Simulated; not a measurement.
The input, for the program:

```yaml
crystal:
  periodic: [false, false, false]
  atoms:
    - {symbol: P, position_ang: [0.001873, 0.001862, -0.001868]}
    - {symbol: H, position_ang: [0.809047, 0.812145, 0.806632]}
    - {symbol: H, position_ang: [-0.874171, -0.868993, 0.871817]}
    - {symbol: H, position_ang: [-0.804449, 0.808881, -0.814473]}
    - {symbol: H, position_ang: [0.812002, -0.809262, -0.806561]}
basis:
  gaussian: {orbitals: def2-mTZVP, fitting: {mean_field: def2-universal-jkfit}}
total_charge: 1
magnetization: {spin_polarized: true, initial_magnetization: 0}
correlation: {method: ccsdt_q, electrons: outside_noble_gas}
```

```sh
$ dft run in.yaml --threads 1 --pin off --events-out ev --progress --plain --max-ram 2393MiB
```

Question: Roughly how long does this take on 1 thread of Arm Neoverse V1, shared host, and how much host memory?

Answer: 7 s wall and 0.15 GiB.

```
200 factors; integrals over basis functions are off by at most 8.1e-1 eV
mean field evaluation 1: about -9326.5135 eV, gradient 9.1e0 eV
mean field evaluation 2: about -9327.2921 eV, gradient 2.9e0 eV
mean field evaluation 4: about -9327.3754 eV, gradient 9.8e-2 eV
mean field evaluation 8: about -9327.2921 eV, gradient 2.9e0 eV
mean field -9327.37557411 eV, -342.7747300264 hartree, gradient 2.8e-6 eV, S^2 0.000000; 0 other end points of the search recorded, 0 dependent functions left out
5 core orbitals not correlated: weight in the atoms' cores, before any rotation towards them, 1.000 or more for the frozen orbitals, at most 0.000 for the correlated occupied ones
reference -9327.37557411 eV, -342.7747300264 hartree; 4, 4 occupied and 25, 25 virtual orbitals, 200 factors
second order -2.82935411 eV of doubles, -0.00000000 eV of singles
cycle   1  -3.33396171 eV  change   -5.0e-1 eV  update   6.0e-2
cycle   2  -3.62965632 eV  change   -3.0e-1 eV  update   2.4e-2
cycle   3  -3.66062732 eV  change   -3.1e-2 eV  update   6.1e-3
cycle   4  -3.66211335 eV  change   -1.5e-3 eV  update   1.9e-3
cycle   5  -3.66162647 eV  change    4.9e-4 eV  update   3.8e-4
cycle   6  -3.66138080 eV  change    2.5e-4 eV  update   1.0e-4
cycle   7  -3.66144320 eV  change   -6.2e-5 eV  update   2.8e-5
cycle   8  -3.66145125 eV  change   -8.1e-6 eV  update   7.8e-6
cycle   9  -3.66144717 eV  change    4.1e-6 eV  update   2.3e-6
cycle  10  -3.66144753 eV  change   -3.5e-7 eV  update   6.4e-7
perturbative correction -0.00098394 eV, -0.0000361593 hartree
Total energy: -9331.03800559 eV, -342.9093219006 hartree
```
